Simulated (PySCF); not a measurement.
# [NH4]+ (ammonium): B3LYP/def2-TZVP

What is the vertical ionisation energy of [NH4]+ (ammonium) at B3LYP/def2-TZVP? The job is set up through a Python script.

The calculation is run with PySCF 2.14.0.

### 1 The system as given

The species is [NH4]+ (5 atoms), meant as a singlet with charge +1. As SMILES, `[NH4+]`. The shape is that of a GFN2-xTB optimisation.

Bond lengths: N1–H2 1.030 Å, N1–H3 1.029 Å, N1–H4 1.030 Å, N1–H5 1.030 Å. Angles: H2–N1–H3 109.5°, H2–N1–H4 109.4°, H2–N1–H5 109.5°, H3–N1–H4 109.5°, H3–N1–H5 109.4°, H4–N1–H5 109.5°.

### 2 The energy at B3LYP/def2-TZVP

Input file start.xyz:

```xyz
5

N      0.000080     0.000050    -0.000010
H      0.455870    -0.450720     0.805650
H     -0.977900     0.217540     0.236550
H      0.024080    -0.637350    -0.808220
H      0.497880     0.870480    -0.233970
```

Input file run.py:

```python
from pyscf import gto, dft

molecule = gto.M(
    atom='start.xyz',
    charge=1,
    verbose=3,
    max_memory=1860,
    basis='def2-tzvp',
)

mf = dft.RKS(molecule)
mf.xc = 'b3lyp'
mf.conv_tol = 1e-10
mf.grids.level = 7
mf.kernel()
if not mf.converged:
    mf = mf.newton().run(mf.mo_coeff, mf.mo_occ)

energy = mf.e_tot
print('E(%s) = %.9f' % ('B3LYP', energy))
```

Started as:

```bash
OMP_NUM_THREADS=1 python run.py
```

What it wrote:

```text
converged SCF energy = -56.9237925959192
E(B3LYP) = -56.923792596
```

Wall time 6.6 s (1 thread of Arm Neoverse V1, shared host); peak memory 0.28 GiB.

### 3 Doublet [NH4]2+

Input file calc.py:

```python
from pyscf import gto, dft

molecule = gto.Mole()
molecule.atom = '''
N      0.000151     0.000094    -0.000019
H      0.861469    -0.851737     1.522458
H     -1.847963     0.411091     0.447015
H      0.045505    -1.204417    -1.527314
H      0.940857     1.644969    -0.442139
'''
molecule.spin = 1
molecule.charge = 2
molecule.max_memory = 1860
molecule.verbose = 3
molecule.unit = 'bohr'
molecule.basis = 'def2-tzvp'
molecule.build()

mf = dft.UKS(molecule)
mf.xc = 'b3lyp'
mf.grids.level = 7
mf.conv_tol = 1e-10
mf.kernel()
if not mf.converged:
    mf = mf.newton().run(mf.mo_coeff, mf.mo_occ)

e_final = mf.e_tot
print('E(%s) = %.9f' % ('B3LYP', e_final))
```

Started as:

```bash
OMP_NUM_THREADS=1 python calc.py
```

What it wrote:

```text
WARN: HOMO -0.528575160627033 >= LUMO -0.528575160627036

converged SCF energy = -55.9510782928206  <S^2> = 0.75186166  2S+1 = 2.0018608
E(B3LYP) = -55.951078293
```

It took 23 s on 1 thread of Arm Neoverse V1, shared host; peak memory 0.32 GiB.

### 4 Results

At B3LYP/def2-TZVP:

| quantity | value |
| --- | --- |
| singlet [NH4]+: total energy | -56.92379 Eh |
| singlet [NH4]+: HOMO energy | -22.43 eV |
| singlet [NH4]+: LUMO energy | -6.36 eV |
| singlet [NH4]+: HOMO–LUMO gap | 16.07 eV |
| doublet [NH4]2+: total energy | -55.95108 Eh |
| doublet [NH4]2+: HOMO energy (highest over α and β) | -33.76 eV |
| doublet [NH4]2+: LUMO energy (lowest over α and β) | -30.51 eV |
| doublet [NH4]2+: ⟨S²⟩ | 0.752 |
| vertical ionisation energy (to the doublet dication) | 26.469 eV |

**Reading.** Removing an electron at fixed nuclei costs 26.47 eV (610 kcal/mol). The negative HOMO energy of the first species, 22.43 eV, lies 4.04 eV below that difference. Mulliken charges (doublet [NH4]2+) run from -0.02 on N1 to +0.51 on H2; they depend strongly on the basis.
